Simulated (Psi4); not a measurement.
# LiCl (SMILES [Li][Cl]): levels of theory compared

Aim: a comparison of 6 runs (B3LYP/6-31G*, DSD-PBEP86/cc-pVTZ, HSE06/cc-pVTZ, TPSSh/cc-pVTZ, MP3/cc-pVTZ) of LiCl. 

The results are computed with Psi4 1.11.

1 further run of the same task is left out (it didn't finish).

### 1 The structure to begin with

The species is LiCl (2 atoms), meant as a singlet with charge 0. SMILES: `[Li][Cl]`. The Li1–Cl2 distance was set to 3.625 Å, away from the relaxed value.

### 2 A single-point energy at B3LYP/6-31G(d) (spherical functions) (run 1)

calc.dat reads:

```
memory 2.2 GB

molecule mol {
  0 1
  Li
  Cl 1 r2

  r2 = 3.6248
  symmetry c1
  no_reorient
  no_com
}

set {
  basis                6-31G*
  puream               true
  e_convergence        1e-09
  d_convergence        1e-08
  scf_type             pk
  dft_radial_points    99
  dft_spherical_points 590
}

result, w = energy('b3lyp', return_wfn=True)
oeprop(w, 'LOWDIN_CHARGES', 'MULLIKEN_CHARGES', 'QUADRUPOLE', title='B3LYP')
```

Started as:

```sh
psi4 -i calc.dat -o calc.out -n 1
```

calc.out:

```text
[...]
  Running in c1 symmetry.
[...]
  Nuclear repulsion =    7.445386709382587
[...]
  Multiplicity = 1
[...]
  Nalpha       = 10
  Nbeta        = 10
[...]
    Number of basis functions: 32
[...]
   @RKS iter   1:  -467.60581459108448   -2.09260e-01   1.07366e-02 ADIIS/DIIS
[...]
   @RKS iter  10:  -467.70641686693909   -1.13687e-12   1.24374e-09 DIIS
[...]
    Orbital Energies [Eh]
    ---------------------
    Doubly Occupied:
       1A   -101.379710     2A     -9.306771     3A     -7.066527
       4A     -7.062623     5A     -7.062623     6A     -2.154057
       7A     -0.640938     8A     -0.194264     9A     -0.181603
      10A     -0.181603
[...]
  @RKS Final Energy:  -467.70641686693909
   => Energetics <=
    Nuclear Repulsion Energy =              7.4453867093825874
    One-Electron Energy =                -662.5692882063851812
    Two-Electron Energy =                 211.6981230609016222
    DFT Exchange-Correlation Energy =     -24.2806384308381276
    Empirical Dispersion Energy =           0.0000000000000000
    VV10 Nonlocal Energy =                  0.0000000000000000
    Total Energy =                       -467.7064168669391506
[...]
 Multipole Moments:
 ------------------------------------------------------------------------------------
     Multipole            Electronic (a.u.)      Nuclear  (a.u.)        Total (a.u.)
 ------------------------------------------------------------------------------------
 L = 1.  Multiply by 2.5417464519 to convert [e a0] to [Debye]
 Dipole X            :         -0.0000000            0.0000000           -0.0000000
 Dipole Y            :         -0.0000000            0.0000000           -0.0000000
 Dipole Z            :         -7.5515402            2.3437485           -5.2077917
 Magnitude           :                                                    5.2077917
 L = 2.  Multiply by 1.3450342976 to convert [e a0^2] to [Debye ang]
 Quadrupole XX       :        -12.6955470            0.0000000          -12.6955470
 Quadrupole XY       :          0.0000000            0.0000000            0.0000000
[...]
  Mulliken Charges: (a.u.)
   Center  Symbol    Alpha    Beta     Spin     Total
       1    LI     1.16247  1.16247  0.00000  0.67506
       2    CL     8.83753  8.83753  0.00000 -0.67506
   Total alpha = 10.00000, Total beta = 10.00000, Total charge =  0.00000
  Lowdin Charges: (a.u.)
   Center  Symbol    Alpha    Beta     Spin     Total
       1    LI     1.18678  1.18678  0.00000  0.62644
       2    CL     8.81322  8.81322  0.00000 -0.62644
  Total alpha = 10.00000, Total beta = 10.00000, Total charge =  0.00000
[...]
```

It took 8.1 s on 1 thread of Intel Xeon at 2.50GHz (Skylake/Cascade Lake), shared host; peak memory 0.29 GiB.

### 3 A single-point energy at B3LYP/6-31G(d) (Cartesian functions) (run 2)

clli.xyz reads:

```xyz
2
ClLi
Li     2.228328    -0.795876     1.120066
Cl    -0.857060     0.306110    -0.430800
```

clli.py reads:

```python
import psi4

psi4.set_memory(2200000000)
psi4.set_num_threads(1)
psi4.set_output_file('psi4.out', False)

with open('clli.xyz') as f:
    atoms = ''.join(f.readlines()[2:])
molecule = psi4.geometry('0 1\n' + atoms + 'symmetry c1')

psi4.set_options({
    'puream': False,
    'e_convergence': 1e-09,
    'd_convergence': 1e-08,
    'scf_type': 'pk',
    'dft_radial_points': 99,
    'dft_spherical_points': 590,
})

energy_value, wavefunction = psi4.energy('b3lyp/6-31G*', return_wfn=True)
psi4.oeprop(wavefunction, 'WIBERG_LOWDIN_INDICES', 'LOWDIN_CHARGES', 'MULLIKEN_CHARGES')
print('E =', round(energy_value, 9))
```

Started as:

```sh
python clli.py
```

psi4.out:

```text
[...]
  Running in c1 symmetry.
[...]
  Nuclear repulsion =    7.445385982733059
[...]
  Multiplicity = 1
[...]
  Nalpha       = 10
  Nbeta        = 10
[...]
    Number of basis functions: 34
[...]
   @RKS iter   1:  -467.60742873187735   -2.08810e-01   1.05599e-02 DIIS/ADIIS
[...]
   @RKS iter  10:  -467.70988687474784   -5.68434e-14   2.00245e-09 DIIS
[...]
    Orbital Energies [Eh]
    ---------------------
    Doubly Occupied:
       1A   -101.398326     2A     -9.310130     3A     -7.070622
       4A     -7.066720     5A     -7.066720     6A     -2.154508
       7A     -0.641021     8A     -0.194313     9A     -0.181650
      10A     -0.181650
[...]
  @RKS Final Energy:  -467.70988687474784
   => Energetics <=
    Nuclear Repulsion Energy =              7.4453859827330593
    One-Electron Energy =                -662.5162759530185212
    Two-Electron Energy =                 211.6275154324522134
    DFT Exchange-Correlation Energy =     -24.2665123369146158
    Empirical Dispersion Energy =           0.0000000000000000
    VV10 Nonlocal Energy =                  0.0000000000000000
    Total Energy =                       -467.7098868747477809
[...]
 Multipole Moments:
 ------------------------------------------------------------------------------------
     Multipole            Electronic (a.u.)      Nuclear  (a.u.)        Total (a.u.)
 ------------------------------------------------------------------------------------
 L = 1.  Multiply by 2.5417464519 to convert [e a0] to [Debye]
 Dipole X            :         -0.0000000           -0.0000000           -0.0000000
 Dipole Y            :          0.0000000            0.0000000            0.0000000
 Dipole Z            :          7.5510125           -2.3437487            5.2072638
 Magnitude           :                                                    5.2072638
[...]
  Mulliken Charges: (a.u.)
   Center  Symbol    Alpha    Beta     Spin     Total
       1    LI     1.16252  1.16252  0.00000  0.67496
       2    CL     8.83748  8.83748  0.00000 -0.67496
   Total alpha = 10.00000, Total beta = 10.00000, Total charge =  0.00000
  Lowdin Charges: (a.u.)
   Center  Symbol    Alpha    Beta     Spin     Total
       1    LI     1.18580  1.18580  0.00000  0.62839
       2    CL     8.81420  8.81420  0.00000 -0.62839
  Total alpha = 10.00000, Total beta = 10.00000, Total charge =  0.00000
[...]
```

The script printed:

```text
E = -467.709886875
```

It took 7.5 s on 1 thread of Intel Xeon at 2.50GHz (Skylake/Cascade Lake), shared host; peak memory 0.29 GiB.

Runs 3 to 4 aren't shown in full; the table further down has their settings and results.

### 4 Energy and forces at TPSSh/cc-pVTZ (run 5)

clli.json reads:

```json
{
 "schema_name": "qcschema_input",
 "schema_version": 1,
 "molecule": {
  "schema_name": "qcschema_molecule",
  "schema_version": 2,
  "symbols": ["Li", "Cl"],
  "geometry": [4.21092964, -1.50398767, 2.11661798, -1.61960867, 0.57846406, -0.81409401],
  "molecular_charge": 0,
  "molecular_multiplicity": 1,
  "fix_symmetry": "c1",
  "fix_com": true,
  "fix_orientation": true
 },
 "driver": "gradient",
 "model": {
  "method": "tpssh",
  "basis": "cc-pVTZ"
 },
 "keywords": {
  "puream": true,
  "e_convergence": 1e-09,
  "d_convergence": 1e-08,
  "scf_type": "pk",
  "dft_radial_points": 99,
  "dft_spherical_points": 590
 }
}
```

Started as:

```sh
psi4 --qcschema clli.json -n 1 --memory 2200MB
```

stdout:

```text
[...]
  Running in c1 symmetry.
[...]
  Nuclear repulsion =    7.445385988187844
[...]
  Multiplicity = 1
[...]
  Nalpha       = 10
  Nbeta        = 10
[...]
    Number of basis functions: 64
[...]
   @RKS iter   1:  -467.63600238421878   -1.89427e-01   6.56702e-03 DIIS/ADIIS
[...]
   @RKS iter  11:  -467.74721842239660   -5.11591e-13   7.66080e-10 DIIS
[...]
    Orbital Energies [Eh]
    ---------------------
    Doubly Occupied:
       1A   -101.247962     2A     -9.226868     3A     -6.972089
       4A     -6.968637     5A     -6.968637     6A     -2.120565
       7A     -0.620711     8A     -0.182490     9A     -0.169665
      10A     -0.169665
[...]
  @RKS Final Energy:  -467.74721842239660
   => Energetics <=
    Nuclear Repulsion Energy =              7.4453859881878444
    One-Electron Energy =                -662.5753805283670772
    Two-Electron Energy =                 214.5807819408150579
    DFT Exchange-Correlation Energy =     -27.1980058230323571
    Empirical Dispersion Energy =           0.0000000000000000
    VV10 Nonlocal Energy =                  0.0000000000000000
    Total Energy =                       -467.7472184223965428
[...]
 Multipole Moments:
 ------------------------------------------------------------------------------------
     Multipole            Electronic (a.u.)      Nuclear  (a.u.)        Total (a.u.)
 ------------------------------------------------------------------------------------
 L = 1.  Multiply by 2.5417464519 to convert [e a0] to [Debye]
 Dipole X            :         19.4500123          -14.9005585            4.5494538
 Dipole Y            :         -6.9468219            5.3219260           -1.6248959
 Dipole Z            :          9.7765209           -7.4897442            2.2867767
 Magnitude           :                                                    5.3448259
[...]
  -Total Gradient:
     Atom            X                  Y                   Z
    ------   -----------------  -----------------  -----------------
       1        0.021172366873    -0.007561983076     0.010642260826
       2       -0.021167791310     0.007560348857    -0.010639960926
[...]
```

The result, in JSON:

```text
{
 "driver": "gradient",
 "model": {
  "method": "tpssh",
  "basis": "cc-pVTZ"
 },
 "success": true,
 "return_result": [0.02117236687291693, -0.007561983075710552, 0.010642260826015602, -0.021167791309705742, 0.007560348857099233, -0.010639960926273846],
 "properties": {
  "calcinfo_nbasis": 64,
  "calcinfo_nmo": 64,
  "calcinfo_nalpha": 10,
  "calcinfo_nbeta": 10,
  "calcinfo_natom": 2,
  "nuclear_repulsion_energy": 7.445385988187844,
  "return_energy": -467.7472184223966,
  "return_gradient": [0.02117236687291693, -0.007561983075710552, 0.010642260826015602, -0.021167791309705742, 0.007560348857099233, -0.010639960926273846],
  "scf_one_electron_energy": -662.5753805283671,
  "scf_two_electron_energy": 214.58078194081506,
  "scf_xc_energy": -27.198005823032357,
  "scf_dipole_moment": [4.54945382825645, -1.6248959343871903, 2.2867766531188076],
  "scf_total_energy": -467.7472184223966,
  "scf_total_gradient": [0.02117236687291693, -0.007561983075710552, 0.010642260826015602, -0.021167791309705742, 0.007560348857099233, -0.010639960926273846],
  "scf_iterations": 11
 }
}
```

Run time: 36 s. Hardware: 1 thread of Intel Xeon at 2.50GHz (Skylake/Cascade Lake), shared host; peak memory 0.92 GiB.

### 5 The energy at MP3/cc-pVTZ (run 6)

clli_ase.py reads:

```python
import numpy as np
from ase.calculators.psi4 import Psi4
from ase import Atoms

a = Atoms(['Li', 'Cl'], positions=[
    [2.228328, -0.795876, 1.120066],
    [-0.857060, 0.306110, -0.430800],
])
calc = Psi4(atoms=a, method='mp3', basis='cc-pVTZ', memory='2200MB', num_threads=1, charge=0, multiplicity=1, label='psi4-calc')
calc.psi4.set_options({'puream': True, 'e_convergence': 1e-09, 'd_convergence': 1e-08, 'scf_type': 'pk', 'num_frozen_docc': 5, 'mp_type': 'conv'})
a.calc = calc

print(f'energy: {a.get_potential_energy():.6f} eV')
```

Started as:

```sh
python clli_ase.py
```

psi4-calc.dat:

```text
[...]
  Running in c1 symmetry.
[...]
  Nuclear repulsion =    7.445385982733057
[...]
  Multiplicity = 1
[...]
  Nalpha       = 10
  Nbeta        = 10
[...]
    Number of basis functions: 64
[...]
   @RHF iter   1:  -466.90491053362507   -4.50496e-01   4.47178e-03 DIIS/ADIIS
[...]
   @RHF iter  10:  -466.96210742167989   -7.33280e-12   3.31562e-09 DIIS
[...]
    Orbital Energies [Eh]
    ---------------------
    Doubly Occupied:
       1A   -104.655042     2A    -10.379496     3A     -7.845586
       4A     -7.845288     5A     -7.845288     6A     -2.619612
       7A     -0.882468     8A     -0.299318     9A     -0.298923
      10A     -0.298923
[...]
  @RHF Final Energy:  -466.96210742167989
   => Energetics <=
    Nuclear Repulsion Energy =              7.4453859827330566
    One-Electron Energy =                -662.8750981453180202
    Two-Electron Energy =                 188.4676047409051591
    Total Energy =                       -466.9621074216798888
[...]
 Multipole Moments:
 ------------------------------------------------------------------------------------
     Multipole            Electronic (a.u.)      Nuclear  (a.u.)        Total (a.u.)
 ------------------------------------------------------------------------------------
 L = 1.  Multiply by 2.5417464519 to convert [e a0] to [Debye]
 Dipole X            :          7.0662904           -1.9949717            5.0713186
 Dipole Y            :         -2.5238165            0.7125298           -1.8112867
 Dipole Z            :          3.5518610           -1.0027698            2.5490913
 Magnitude           :                                                    5.9579274
[...]
	SCS-MP2 Total Energy (a.u.)        :  -467.17320477806322
	SOS-MP2 Total Energy (a.u.)        :  -467.17256815684203
[...]
	SOS-PI-MP2 Total Energy (a.u.)     :  -467.18875744416221
[...]
	MP2 Total Energy (a.u.)            :  -467.17447802050577
[...]
	SCS-MP3 Total Energy (a.u.)        :  -467.17780145405584
[...]
	MP3 Total Energy (a.u.)            :  -467.19286472447612
[...]
```

The script printed:

```text
energy: -12712.965390 eV
```

Run time: 19 s. Hardware: 1 thread of Intel Xeon at 2.50GHz (Skylake/Cascade Lake), shared host; peak memory 0.49 GiB.

### 6 The series

```tsv
run	level	Cartesian functions	frozen core orbitals	energy (Eh)	dipole moment (D)	HOMO energy (eV)	LUMO energy (eV)	wall time
1	B3LYP/6-31G* (spherical functions)	no	0	-467.706417	13.24	-4.94	-3.21	8.1 s
2	B3LYP/6-31G* (Cartesian functions)	yes	0	-467.709887	13.24	-4.94	-3.21	7.5 s
3	DSD-PBEP86/cc-pVTZ (density fitting for correlation)	no	5	-467.384227	–	-7.11	-2.00	14 s
4	HSE06/cc-pVTZ	no	0	-467.576125	13.90	-4.84	-3.19	30 s
5	TPSSh/cc-pVTZ	no	0	-467.747218	13.59	-4.62	-3.14	36 s
6	MP3/cc-pVTZ	no	5	-467.192865	–	-8.13	-1.63	19 s
```

### 7 What came out

| quantity | value |
| --- | --- |
| run 6: total energy | -467.19286 Eh |
| run 6: HOMO energy (Hartree–Fock orbitals) | -8.13 eV |
| run 6: LUMO energy (Hartree–Fock orbitals) | -1.63 eV |
| run 6: HOMO–LUMO gap (Hartree–Fock orbitals) | 6.50 eV |
| run 6: correlation energy (5 core orbitals frozen) | -230.8 mEh |

In words: Over runs 1, 2, 4, 5 the dipole moment (its size) runs from 13.24 D (B3LYP/6-31G*) to 13.90 D (HSE06/cc-pVTZ). The two ends differ in method and basis. Over runs 1, 2, 3, 4, 5 the HOMO–LUMO gap runs from 1.48 eV (TPSSh/cc-pVTZ) to 5.11 eV (DSD-PBEP86/cc-pVTZ). A double hybrid's value is that of its SCF part. Totals of different functionals can't be ranked against each other. All runs together took 1.9 min, the longest 36 s.
